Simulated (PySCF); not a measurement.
Compound: C₄H₅O (charge +1).
SMILES with atom numbers: `[CH2:1]=[CH:2][CH2:3][C:4]#[O+:5]` (hydrogens: H6, H7 on C1; H8 on C2; H9, H10 on C3)

Structure used (PBE0-D3(BJ)/def2-SVP), in Å, numbered top down from 1:
```
atom  x, y, z in Å
C1    -1.5200   -0.0962    0.0911
C2    -0.4176    0.2696    0.7434
C3     0.8502    0.6941    0.0119
C4     1.7738   -0.3986    0.0635
O5     2.4367   -1.2961    0.1398
H6    -1.5828   -0.1324   -1.0011
H7    -2.4239   -0.3546    0.6499
H8    -0.3666    0.3009    1.8354
H9     0.6886    0.9120   -1.0622
H10    1.3580    1.5708    0.4616
```

Theory: core-valence-separated Tamm–Dancoff BHandHLYP/aug-pcX-1 (pcseg-1 on H) in PySCF, non-relativistic, gas phase, PBE0-D3(BJ)/def2-SVP geometry. Absolute energies from this functional tend to lie a few eV below measured edges; no shift was applied.

The lowest roots of each edge with f over 0.003 (five at most, numbered afresh; weaker and dark ones are left out), with transition dipoles (au) in the frame of the coordinates:

```csv
root,edge,E (eV),μx,μy,μz
1,C,281.94,0.0261,-0.0933,0.0004
2,C,283.19,0.0087,-0.0759,0.0074
3,C,283.95,-0.0567,0.0318,0.0232
4,C,284.98,0.0028,0.0104,0.1123
5,C,285.01,0.0152,-0.0196,0.0140
6,O,531.65,-0.0027,-0.0063,-0.0612
7,O,531.78,0.0482,0.0370,-0.0055
8,O,537.65,0.0171,-0.0194,0.0006
9,O,540.71,-0.0021,0.0156,-0.0004
10,O,540.93,0.0215,-0.0174,0.0007
```

What are the oscillator strengths?

f = (2/3) ΔE |μ|², with ΔE in hartree (27.2114 eV):

```tsv
root	ΔE (Eh)	|μ|² (au)	f	core hole on
1	10.3609	0.009386	0.065	C1
2	10.4070	0.005891	0.041	C2
3	10.4350	0.004764	0.033	C2
4	10.4729	0.012727	0.089	C4
5	10.4739	0.000811	0.006	C1
6	19.5378	0.003792	0.049	O5
7	19.5424	0.003722	0.048	O5
8	19.7581	0.000669	0.009	O5
9	19.8705	0.000248	0.003	O5
10	19.8790	0.000765	0.010	O5
```

Molecules are fixed in this frame and the field points along x. What effective strengths 3 f cos²θ do the roots have (θ between field and μ)?

root 1 (C1): 0.014, root 2 (C2): 0.002, root 3 (C2): 0.067, root 4 (C4): 0.000, root 5 (C1): 0.005, root 6 (O5): 0.000, root 7 (O5): 0.091, root 8 (O5): 0.012, root 9 (O5): 0.000, root 10 (O5): 0.018. Root 7 is the strongest. Averaged over all orientations cos²θ is 1/3, which gives f back.

Hardware: an Arm Neoverse V2 with one thread, no GPU (shared host). Cost: 9.5 s of wall time.

One conformer stands for the species.
